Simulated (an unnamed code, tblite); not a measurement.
Forces on C6H12, a cluster cut from cubic diamond at its PBE0-D4/def2-SVP geometry. The state is a singlet with charge 0.

The xTB rows come from tblite.

GFN1-xTB (tblite), largest force 0.68 eV/Å:

```xyz
18
positions Å, forces eV/Å
C     0.761    1.238   -0.250    0.651    0.078   -0.187
C     0.265   -0.724    1.257    0.533   -0.389    0.172
C    -0.423   -0.791   -1.170    0.370   -0.405   -0.405
C    -0.265    0.724   -1.257   -0.533    0.389   -0.171
C    -0.761   -1.238    0.250   -0.651   -0.078    0.187
C     0.423    0.791    1.170   -0.370    0.405    0.405
H     0.831    2.337   -0.300   -0.138   -0.244    0.046
H     1.760    0.851   -0.522   -0.231    0.041    0.064
H    -0.018   -1.023    2.279   -0.042    0.136   -0.245
H     1.241   -1.201    1.053   -0.211    0.122    0.003
H    -1.194   -1.138   -1.876    0.091    0.149    0.224
H     0.523   -1.272   -1.484   -0.183    0.124    0.101
H    -1.241    1.201   -1.053    0.211   -0.122   -0.003
H     0.018    1.023   -2.279    0.042   -0.136    0.246
H    -1.760   -0.851    0.522    0.231   -0.041   -0.064
H    -0.831   -2.337    0.300    0.138    0.244   -0.046
H    -0.522    1.272    1.484    0.183   -0.124   -0.101
H     1.195    1.138    1.876   -0.091   -0.149   -0.224
```

GFN2-xTB (tblite), largest force 0.56 eV/Å:

```
C 0.537 0.021 -0.153
C 0.454 -0.311 0.101
C 0.338 -0.322 -0.308
C -0.454 0.311 -0.101
C -0.537 -0.021 0.153
C -0.338 0.322 0.308
H -0.126 -0.301 0.044
H -0.324 0.041 0.091
H -0.014 0.142 -0.296
H -0.290 0.174 -0.011
H 0.141 0.158 0.252
H -0.244 0.179 0.152
H 0.290 -0.174 0.011
H 0.014 -0.143 0.296
H 0.324 -0.041 -0.090
H 0.126 0.301 -0.044
H 0.244 -0.179 -0.152
H -0.141 -0.158 -0.252
```

PBE-D4/def2-TZVP (unnamed code), largest force 0.22 eV/Å:

```
C 0.174 0.125 -0.053
C 0.110 -0.128 0.142
C 0.022 -0.137 -0.172
C -0.110 0.128 -0.142
C -0.174 -0.125 0.053
C -0.022 0.137 0.172
H -0.005 -0.015 0.002
H -0.006 -0.002 0.002
H 0.000 0.006 -0.015
H -0.005 0.004 -0.003
H 0.008 0.007 0.012
H -0.003 0.004 0.005
H 0.005 -0.004 0.003
H 0.000 -0.006 0.015
H 0.006 0.002 -0.002
H 0.005 0.015 -0.002
H 0.003 -0.004 -0.005
H -0.008 -0.007 -0.012
```

Wall-clock times with 18 atoms in the input: PBE-D4/def2-TZVP single point in the unnamed code, 3.5 s on 4 threads, on Arm Neoverse V1. Time covers all that its run computed. The hosts were shared, so the times are rough. The unnamed code was a development build.
